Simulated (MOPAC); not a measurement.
**C3H8O2 (2-methoxyethanol) at RM1**

Aim: the adiabatic ionisation energy of C3H8O2 (2-methoxyethanol) at RM1, from 2 runs. 

The results are computed with MOPAC 23.2.5.

16 further runs of the same task are left out: 3 that didn't finish, 13 set aside as unsound or not needed.

## 1. The system as given

The species is C3H8O2 (13 atoms), meant as a singlet with charge 0. SMILES: `COCCO`. All atoms were displaced at random from a relaxed shape. This is a higher conformer, about 14 kJ/mol above the lowest found by a separate search. The run starts from this shape.

Bond lengths: C1–O2 1.385 Å, O2–C3 1.427 Å, C3–C4 1.521 Å, C4–O5 1.412 Å, C1–H6 1.087 Å, C1–H7 1.103 Å, C1–H8 1.109 Å, C3–H9 1.086 Å, C3–H10 1.084 Å, C4–H11 1.086 Å, C4–H12 1.104 Å, O5–H13 0.960 Å. Some angles: C1–O2–C3 112.8°, O2–C3–C4 108.5°, C3–C4–O5 111.1°, O2–C1–H6 106.1°, O2–C1–H7 111.4°, O2–C1–H8 111.1°, O2–C3–H9 109.8°, O2–C3–H10 110.9°, C4–C3–H9 109.2°, C4–C3–H10 110.8°.

## 2. A geometry optimisation at RM1

The input, c3h8o2.mop:

```
MULLIK DISP PRECISE CYCLES=300 GNORM=0.05 RM1 AUX(PRECISION=9) THREADS=1
C3H8O2

C      1.509254 +1     1.119992 +1     0.972073 +1
O      0.183146 +1     0.852032 +1     0.675770 +1
C      0.030518 +1    -0.217970 +1    -0.255360 +1
C     -1.453830 +1    -0.420886 +1    -0.517976 +1
O     -1.666541 +1    -1.448339 +1    -1.462157 +1
H      1.499649 +1     1.950179 +1     1.674168 +1
H      2.001376 +1     0.251006 +1     1.440639 +1
H      2.068621 +1     1.417762 +1     0.061804 +1
H      0.446859 +1    -1.130669 +1     0.161181 +1
H      0.559613 +1    -0.006684 +1    -1.177786 +1
H     -1.982540 +1    -0.560811 +1     0.419860 +1
H     -1.847728 +1     0.502064 +1    -0.978620 +1
H     -1.423409 +1    -2.273693 +1    -1.035925 +1
```

Run with:

```
$ mopac c3h8o2.mop
```

c3h8o2.out, cut to the lines that bear on the results:

```text
MOPAC v23.2.5
RM1 CALCULATION RESULTS
[...]
 *  GNORM      - EXIT WHEN GRADIENT NORM DROPS BELOW 0.050
[...]
           Empirical Formula: C3 H8 O2  =    13 atoms
      MOLECULAR POINT GROUP   :   C1
[...]
 CYCLE:     1 TIME:   0.008 TIME LEFT:  2.00D  GRAD.:    73.698 HEAT: -87.29675
[...]
 CYCLE:    57 TIME:   0.000 TIME LEFT:  2.00D  GRAD.:     0.038 HEAT: -90.26019
[...]
     SCF FIELD WAS ACHIEVED
[...]
                              SUM =        -90.26019 KCAL/MOL = FINAL HEAT OF FORMATION
          TOTAL ENERGY            =      -1122.75398 EV
          ELECTRONIC ENERGY       =      -3745.49634 EV
          CORE-CORE REPULSION     =       2622.74236 EV
          COSMO AREA              =        118.97 SQUARE ANGSTROMS
          COSMO VOLUME            =        102.33 CUBIC ANGSTROMS
          GRADIENT NORM           =          0.03822          =       0.01060 PER ATOM
          IONIZATION POTENTIAL    =         10.535233 EV
          HOMO LUMO ENERGIES (EV) =        -10.535  3.032
          NO. OF FILLED LEVELS    =         16
          MOLECULAR WEIGHT        =         76.0950         POINT GROUP:  C1
[...]
                             CARTESIAN COORDINATES
   1    C        1.498194887     1.138743465     0.966259558
   2    O        0.173057265     0.806089696     0.654193262
   3    C        0.065504915    -0.262893160    -0.254352100
   4    C       -1.449937988    -0.403236624    -0.512642056
   5    O       -1.679539263    -1.407359742    -1.450375308
   6    H        1.413314293     1.972250642     1.679534952
   7    H        2.052355095     0.315160965     1.448267885
   8    H        2.080043273     1.478903033     0.092501366
   9    H        0.495572775    -1.202009556     0.164068290
  10    H        0.616102404    -0.070449766    -1.203202764
  11    H       -2.007244095    -0.559921328     0.439408538
  12    H       -1.870529930     0.515449512    -0.976100391
  13    H       -1.461225400    -2.251035919    -1.041955365
[...]
              NET ATOMIC CHARGES AND DIPOLE CONTRIBUTIONS
  ATOM NO.   TYPE          CHARGE      No. of ELECS.   s-Pop       p-Pop
    1          C          -0.015282        4.0153     1.15942     2.85586
    2          O          -0.280749        6.2807     1.87130     4.40945
    3          C          -0.017735        4.0177     1.18719     2.83055
    4          C           0.018035        3.9820     1.17444     2.80753
    5          O          -0.323822        6.3238     1.85255     4.47127
    6          H           0.077314        0.9227     0.92269
    7          H           0.042225        0.9578     0.95777
    8          H           0.044464        0.9555     0.95554
    9          H           0.044557        0.9554     0.95544
   10          H           0.062544        0.9375     0.93746
   11          H           0.061106        0.9389     0.93889
   12          H           0.097463        0.9025     0.90254
[...]
 DIPOLE           X         Y         Z       TOTAL
 POINT-CHG.     1.017    -0.136     0.613     1.195
 HYBRID         0.614    -0.535     0.376     0.897
 SUM            1.631    -0.672     0.989     2.022
[...]
 * JOB ENDED NORMALLY *
[...]
```

It took 0.21 s on 1 thread of Arm Neoverse N1, shared host.

The path in brief:

| step | energy from the first frame kept (eV) | largest force (eV/Å) |
| --- | --- | --- |
| 0 | 0.0000 | 1.6835 |
| 3 | -0.0846 | 1.3162 |
| 6 | -0.1138 | 0.2465 |
| 9 | -0.1203 | 0.1810 |
| 12 | -0.1240 | 0.1476 |
| 15 | -0.1259 | 0.0607 |
| 18 | -0.1273 | 0.0864 |
| 21 | -0.1279 | 0.0252 |
| 24 | -0.1282 | 0.0152 |
| 27 | -0.1282 | 0.0102 |
| 30 | -0.1283 | 0.0131 |
| 33 | -0.1284 | 0.0043 |
| 36 | -0.1284 | 0.0021 |
| 39 | -0.1284 | 0.0080 |
| 42 | -0.1285 | 0.0050 |
| 45 | -0.1285 | 0.0052 |
| 48 | -0.1285 | 0.0023 |
| 51 | -0.1285 | 0.0022 |
| 54 | -0.1285 | 0.0011 |
| 56 | -0.1285 | 0.0008 |

After the run. Bond lengths: C1–O2 1.401 Å, O2–C3 1.407 Å, C3–C4 1.544 Å, C4–O5 1.393 Å, C1–H6 1.100 Å, C1–H7 1.104 Å, C1–H8 1.103 Å, C3–H9 1.114 Å, C3–H10 1.114 Å, C4–H11 1.114 Å, C4–H12 1.112 Å, O5–H13 0.962 Å. Some angles: C1–O2–C3 113.4°, O2–C3–C4 104.6°, C3–C4–O5 109.9°, O2–C1–H6 104.5°, O2–C1–H7 113.3°, O2–C1–H8 113.3°, O2–C3–H9 111.6°, O2–C3–H10 112.4°, C4–C3–H9 111.4°, C4–C3–H10 111.0°.

## 3. The doublet cation: a structure relaxation at RM1

The input, run.mop:

```
RM1 DISP GNORM=0.05 CHARGE=1 CYCLES=300 DOUBLET AUX(PRECISION=9) THREADS=1
RM1 optimise

C      1.498195 +1     1.138743 +1     0.966260 +1
O      0.173057 +1     0.806090 +1     0.654193 +1
C      0.065505 +1    -0.262893 +1    -0.254352 +1
C     -1.449938 +1    -0.403237 +1    -0.512642 +1
O     -1.679539 +1    -1.407360 +1    -1.450375 +1
H      1.413314 +1     1.972251 +1     1.679535 +1
H      2.052355 +1     0.315161 +1     1.448268 +1
H      2.080043 +1     1.478903 +1     0.092501 +1
H      0.495573 +1    -1.202010 +1     0.164068 +1
H      0.616102 +1    -0.070450 +1    -1.203203 +1
H     -2.007244 +1    -0.559921 +1     0.439409 +1
H     -1.870530 +1     0.515450 +1    -0.976100 +1
H     -1.461225 +1    -2.251036 +1    -1.041955 +1
```

Run with:

```
$ mopac run.mop
```

run.out:

```text
MOPAC v23.2.5
RM1 CALCULATION RESULTS

 *  RM1        - The RM1 Hamiltonian to be used
 *  DOUBLET    - SPIN STATE DEFINED AS A DOUBLET
 *
 *
 *
 *                 CHARGE ON SYSTEM = +1
 *
 *
 *
 *  THREADS=1  - MULTI-THREADING NOT USED
 *  CYCLES=    - DO A MAXIMUM OF 300 STEPS
 *  GNORM      - EXIT WHEN GRADIENT NORM DROPS BELOW 0.050
 *  AUX        - OUTPUT AUXILIARY INFORMATION
 *  DISP       - PRINT DISPERSION AND HYDROGEN BOND ENERGIES
RM1 DISP GNORM=0.05 CHARGE=1 CYCLES=300 DOUBLET AUX(PRECISION=9) THREADS=1
 RM1 optimise

   ATOM   CHEMICAL          X               Y               Z
  NUMBER   SYMBOL      (ANGSTROMS)     (ANGSTROMS)     (ANGSTROMS)

     1       C          1.49819500  *   1.13874300  *   0.96626000  *
     2       O          0.17305700  *   0.80609000  *   0.65419300  *
     3       C          0.06550500  *  -0.26289300  *  -0.25435200  *
     4       C         -1.44993800  *  -0.40323700  *  -0.51264200  *
     5       O         -1.67953900  *  -1.40736000  *  -1.45037500  *
     6       H          1.41331400  *   1.97225100  *   1.67953500  *
     7       H          2.05235500  *   0.31516100  *   1.44826800  *
     8       H          2.08004300  *   1.47890300  *   0.09250100  *
     9       H          0.49557300  *  -1.20201000  *   0.16406800  *
    10       H          0.61610200  *  -0.07045000  *  -1.20320300  *
    11       H         -2.00724400  *  -0.55992100  *   0.43940900  *
    12       H         -1.87053000  *   0.51545000  *  -0.97610000  *
    13       H         -1.46122500  *  -2.25103600  *  -1.04195500  *

          CARTESIAN COORDINATES

    NO.       ATOM           X           Y           Z

     1         C          1.4982      1.1387      0.9663
     2         O          0.1731      0.8061      0.6542
     3         C          0.0655     -0.2629     -0.2544
     4         C         -1.4499     -0.4032     -0.5126
     5         O         -1.6795     -1.4074     -1.4504
     6         H          1.4133      1.9723      1.6795
     7         H          2.0524      0.3152      1.4483
     8         H          2.0800      1.4789      0.0925
     9         H          0.4956     -1.2020      0.1641
    10         H          0.6161     -0.0704     -1.2032
    11         H         -2.0072     -0.5599      0.4394
    12         H         -1.8705      0.5154     -0.9761
    13         H         -1.4612     -2.2510     -1.0420

           Empirical Formula: C3 H8 O2  =    13 atoms

      MOLECULAR POINT GROUP   :   C1

 DOUBLET STATE CALCULATION

          UHF CALCULATION, NO. OF ALPHA ELECTRONS =   16
                           NO. OF BETA  ELECTRONS =   15

          Geometry optimization using EF

          DIAGONAL MATRIX USED AS START HESSIAN

 CYCLE:     1 TIME:   0.008 TIME LEFT:  2.00D  GRAD.:    68.612 HEAT:  137.2398
 CYCLE:     2 TIME:   0.008 TIME LEFT:  2.00D  GRAD.:    31.705 HEAT:  135.9699
 CYCLE:     3 TIME:   0.008 TIME LEFT:  2.00D  GRAD.:    27.860 HEAT:  135.5880
 CYCLE:     4 TIME:   0.008 TIME LEFT:  2.00D  GRAD.:    31.197 HEAT:  135.4201
 CYCLE:     5 TIME:   0.008 TIME LEFT:  2.00D  GRAD.:    30.486 HEAT:  135.3487
 CYCLE:     6 TIME:   0.008 TIME LEFT:  2.00D  GRAD.:    18.294 HEAT:  135.0653
 CYCLE:     7 TIME:   0.008 TIME LEFT:  2.00D  GRAD.:    15.552 HEAT:  134.9733
 CYCLE:     8 TIME:   0.000 TIME LEFT:  2.00D  GRAD.:    14.145 HEAT:  134.8789
 CYCLE:     9 TIME:   0.008 TIME LEFT:  2.00D  GRAD.:    15.909 HEAT:  134.7802
 CYCLE:    10 TIME:   0.000 TIME LEFT:  2.00D  GRAD.:    10.079 HEAT:  134.6277
[... 110 lines of further cycles ...]
 CYCLE:   121 TIME:   0.008 TIME LEFT:  2.00D  GRAD.:     0.305 HEAT:  121.5757
 CYCLE:   122 TIME:   0.000 TIME LEFT:  2.00D  GRAD.:     1.497 HEAT:  121.5754
 CYCLE:   123 TIME:   0.008 TIME LEFT:  2.00D  GRAD.:     0.538 HEAT:  121.5740
 CYCLE:   124 TIME:   0.000 TIME LEFT:  2.00D  GRAD.:     0.524 HEAT:  121.5735
 CYCLE:   125 TIME:   0.000 TIME LEFT:  2.00D  GRAD.:     0.454 HEAT:  121.5718
 CYCLE:   126 TIME:   0.008 TIME LEFT:  2.00D  GRAD.:     0.310 HEAT:  121.5714
 CYCLE:   127 TIME:   0.000 TIME LEFT:  2.00D  GRAD.:     0.273 HEAT:  121.5710
 CYCLE:   128 TIME:   0.008 TIME LEFT:  2.00D  GRAD.:     0.145 HEAT:  121.5710
 CYCLE:   129 TIME:   0.000 TIME LEFT:  2.00D  GRAD.:     0.098 HEAT:  121.5709
 CYCLE:   130 TIME:   0.000 TIME LEFT:  2.00D  GRAD.:     0.034 HEAT:  121.5710

     GRADIENT =  0.03446 IS LESS THAN CUTOFF =  0.05000

 -------------------------------------------------------------------------------
 RM1 DISP GNORM=0.05 CHARGE=1 CYCLES=300 DOUBLET AUX(PRECISION=9) THREADS=1
 RM1 optimise

     GEOMETRY OPTIMISED USING EIGENVECTOR FOLLOWING (EF).
     SCF FIELD WAS ACHIEVED

                              RM1 CALCULATION

          FINAL HEAT OF FORMATION =        121.57096 KCAL/MOL =     508.65291 KJ/MOL

          TOTAL ENERGY            =     -25679.49076 KCAL/MOL = ELECTRONIC ENERGY + CORE-CORE REPULSION
          ENERGY OF ATOMS         =      25801.06172 KCAL/MOL
                              SUM =        121.57096 KCAL/MOL
          DISPERSION ENERGY       =          0.00000 KCAL/MOL
                              SUM =        121.57096 KCAL/MOL = FINAL HEAT OF FORMATION

          TOTAL ENERGY            =      -1113.56811 EV
          ELECTRONIC ENERGY       =      -3690.14176 EV
          CORE-CORE REPULSION     =       2576.57364 EV
          COSMO AREA              =        121.92 SQUARE ANGSTROMS
          COSMO VOLUME            =        107.64 CUBIC ANGSTROMS

          GRADIENT NORM           =          0.03446          =       0.00956 PER ATOM
          IONIZATION POTENTIAL    =         14.744897 EV
          ALPHA SOMO LUMO (EV)    =        -14.745 -5.749
          BETA  SOMO LUMO (EV)    =        -17.138 -6.814
          NO. OF ALPHA ELECTRONS  =         16
          NO. OF BETA  ELECTRONS  =         15
          MOLECULAR WEIGHT        =         76.0950         POINT GROUP:  C1

          MOLECULAR DIMENSIONS (Angstroms)

            Atom       Atom       Distance
            H    13    H     8     5.84861
            H     7    H    12     3.42914
            H    10    H     6     3.16996

          SCF CALCULATIONS        =        145

          WALL-CLOCK TIME         =      0.516 SECONDS
          COMPUTATION TIME        =      0.507 SECONDS

   ATOM   CHEMICAL          X               Y               Z
  NUMBER   SYMBOL      (ANGSTROMS)     (ANGSTROMS)     (ANGSTROMS)

     1       C          1.16411683  *   1.07456735  *   1.22231882  *
     2       O          0.79880414  *   0.90302084  *  -0.14315170  *
     3       C          0.51196403  *  -0.30784387  *  -0.56116602  *
     4       C         -1.57127146  *  -0.35578715  *  -0.37855674  *
     5       O         -1.88530528  *  -1.37810071  *  -1.14150458  *
     6       H          0.32186010  *   0.86631801  *   1.90278842  *
     7       H          2.03796204  *   0.46494118  *   1.50885370  *
     8       H          1.43151881  *   2.14429790  *   1.28466663  *
     9       H          0.72027496  *  -1.21162963  *   0.02823189  *
    10       H          0.51346995  *  -0.37052052  *  -1.66147955  *
    11       H         -1.62086535  *  -0.38589181  *   0.71848986  *
    12       H         -1.74908151  *   0.60448618  *  -0.88937903  *
    13       H         -1.97914130  *  -2.20350953  *  -0.63112284  *

                             CARTESIAN COORDINATES

   1    C        1.164116826     1.074567350     1.222318822
   2    O        0.798804139     0.903020841    -0.143151697
   3    C        0.511964028    -0.307843867    -0.561166020
   4    C       -1.571271464    -0.355787151    -0.378556736
   5    O       -1.885305280    -1.378100715    -1.141504576
   6    H        0.321860096     0.866318010     1.902788420
   7    H        2.037962045     0.464941176     1.508853696
   8    H        1.431518809     2.144297903     1.284666630
   9    H        0.720274958    -1.211629628     0.028231894
  10    H        0.513469946    -0.370520516    -1.661479548
  11    H       -1.620865349    -0.385891807     0.718489860
  12    H       -1.749081505     0.604486175    -0.889379034
  13    H       -1.979141296    -2.203509527    -0.631122839

           Empirical Formula: C3 H8 O2  =    13 atoms

      MOLECULAR POINT GROUP   :   C1

          ALPHA EIGENVALUES
 -44.74397 -43.76709 -33.97860 -31.84911 -29.47674 -24.84177 -23.43562 -22.67115
 -22.25482 -21.75661 -20.40901 -18.66838 -18.22505 -17.74681 -17.65411 -14.74490
  -5.74931  -3.03387  -2.58410  -2.01334  -1.93625  -1.31507  -1.24083  -0.77957
  -0.61799   0.14125   0.29565   0.50136

           BETA EIGENVALUES
 -44.24540 -43.25405 -33.78161 -31.41642 -29.11143 -24.68513 -23.29853 -22.54641
 -21.82174 -21.15635 -19.38869 -18.54803 -18.08418 -17.67143 -17.13777  -6.81392
  -4.24949  -2.83908  -2.38457  -1.87207  -1.79822  -1.19048  -1.07623  -0.74382
  -0.57986   0.14430   0.49264   0.65222

              NET ATOMIC CHARGES AND DIPOLE CONTRIBUTIONS

  ATOM NO.   TYPE          CHARGE      No. of ELECS.   s-Pop       p-Pop
    1          C          -0.082656        4.0827     1.18339     2.89926
    2          O          -0.093522        6.0935     1.85358     4.23995
    3          C           0.053755        3.9462     1.25969     2.68656
    4          C           0.024147        3.9759     1.25482     2.72104
    5          O          -0.142550        6.1425     1.83148     4.31107
    6          H           0.097992        0.9020     0.90201
    7          H           0.115085        0.8849     0.88492
    8          H           0.147423        0.8526     0.85258
    9          H           0.134896        0.8651     0.86510
   10          H           0.176484        0.8235     0.82352
   11          H           0.128284        0.8717     0.87172
   12          H           0.176438        0.8236     0.82356
   13          H           0.264225        0.7358     0.73577
 DIPOLE           X         Y         Z       TOTAL
 POINT-CHG.    -0.341    -1.273     1.248     1.816
 HYBRID        -0.054    -0.659     0.751     1.001
 SUM           -0.395    -1.933     2.000     2.809

          ATOMIC ORBITAL ELECTRON POPULATIONS

     Atom    s        px        py        pz
    1  C   1.18339   1.03657   1.09897   0.76372
    2  O   1.85358   1.63379   1.27969   1.32646
    3  C   1.25969   0.75486   0.88869   1.04301
    4  C   1.25482   0.78917   0.94533   0.98653
    5  O   1.83148   1.69387   1.21057   1.40664
    6  H   0.90201
    7  H   0.88492
    8  H   0.85258
    9  H   0.86510
   10  H   0.82352
   11  H   0.87172
   12  H   0.82356
   13  H   0.73577

                    (SZ)    =    0.500000
                    (S**2)  =    0.762570

          ATOMIC ORBITAL SPIN POPULATIONS

    Atom   Total    s     px     py     pz
         Atomic
    1  C -0.0142 -0.001 -0.003 -0.002 -0.008
    2  O  0.2048  0.005  0.187 -0.006  0.018
    3  C  0.2375  0.006  0.212  0.005  0.014
    4  C  0.3584  0.014  0.317  0.012  0.016
    5  O  0.1875  0.006  0.183  0.005 -0.007
    6  H  0.0106  0.011
    7  H  0.0067  0.007
    8  H  0.0005  0.000
    9  H  0.0043  0.004
   10  H  0.0069  0.007
   11  H  0.0006  0.001
   12  H  0.0023  0.002
   13  H -0.0059 -0.006

 *                    *
 * JOB ENDED NORMALLY *
 *                    *

 TOTAL JOB TIME:             0.52 SECONDS

 == MOPAC DONE ==
```

Wall time 0.55 s (1 thread of Arm Neoverse N1, shared host).

Steps, from the record of the run:

| step | energy from the first frame kept (eV) | largest force (eV/Å) |
| --- | --- | --- |
| 0 | 0.0000 | 1.7820 |
| 6 | -0.0983 | 0.3897 |
| 12 | -0.1208 | 0.2493 |
| 18 | -0.1368 | 0.1070 |
| 24 | -0.1463 | 0.0878 |
| 30 | -0.1545 | 0.1218 |
| 36 | -0.1688 | 0.1053 |
| 42 | -0.2128 | 0.1165 |
| 48 | -0.2318 | 0.1271 |
| 54 | -0.2440 | 0.3057 |
| 60 | -0.2681 | 0.2350 |
| 66 | -0.3650 | 1.1677 |
| 72 | -0.5973 | 0.3547 |
| 78 | -0.6580 | 0.1744 |
| 84 | -0.6761 | 0.0773 |
| 90 | -0.6767 | 0.0153 |
| 96 | -0.6771 | 0.0242 |
| 102 | -0.6788 | 0.0531 |
| 108 | -0.6791 | 0.0090 |
| 114 | -0.6792 | 0.0041 |
| 120 | -0.6793 | 0.0069 |
| 126 | -0.6795 | 0.0071 |
| 129 | -0.6795 | 0.0009 |

After the run. Bond lengths: C1–O2 1.424 Å, O2–C3 1.313 Å, C4–O5 1.314 Å, C1–H6 1.103 Å, C1–H7 1.103 Å, C1–H8 1.104 Å, C3–H9 1.099 Å, C3–H10 1.102 Å, C4–H11 1.099 Å, C4–H12 1.102 Å, O5–H13 0.975 Å. Some angles: C1–O2–C3 118.2°, O2–C1–H6 111.9°, O2–C1–H7 112.7°, O2–C1–H8 103.5°, O2–C3–H9 123.1°, O2–C3–H10 111.7°, C4–O5–H13 112.2°, O5–C4–H11 123.2°, O5–C4–H12 111.7°, H6–C1–H7 109.9°. A long bond or contact: C3–C4 2.092 Å.

## 4. Results

Level: RM1.

| quantity | value |
| --- | --- |
| run 1, RM1: total energy at the end | -41.26045 Eh |
| run 1, RM1: dipole moment | 2.02 D |
| run 1, RM1: HOMO energy | -10.54 eV |
| run 1, RM1: LUMO energy | 3.03 eV |
| run 1, RM1: HOMO–LUMO gap | 13.57 eV |
| run 1, RM1: heat of formation | -90.3 kcal/mol |
| doublet cation: total energy at the end | -40.92287 Eh |
| doublet cation: HOMO energy (over α and β) | -14.74 eV |
| doublet cation: LUMO energy (over α and β) | -6.81 eV |
| doublet cation: heat of formation | 121.6 kcal/mol |
| doublet cation: ⟨S²⟩ | 0.763 |
| adiabatic ionisation energy (to the doublet cation, no zero-point term) | 9.186 eV |

In words: The adiabatic ionisation energy (to the doublet cation, no zero-point term) is 9.19 eV (212 kcal/mol). The second species lost a bond as it relaxed, so this leads to another structure. The optimisation (run 1, RM1) took 56 steps and changed the energy by -0.129 eV. The optimisation (doublet cation) took 129 steps and changed the energy by -0.679 eV.
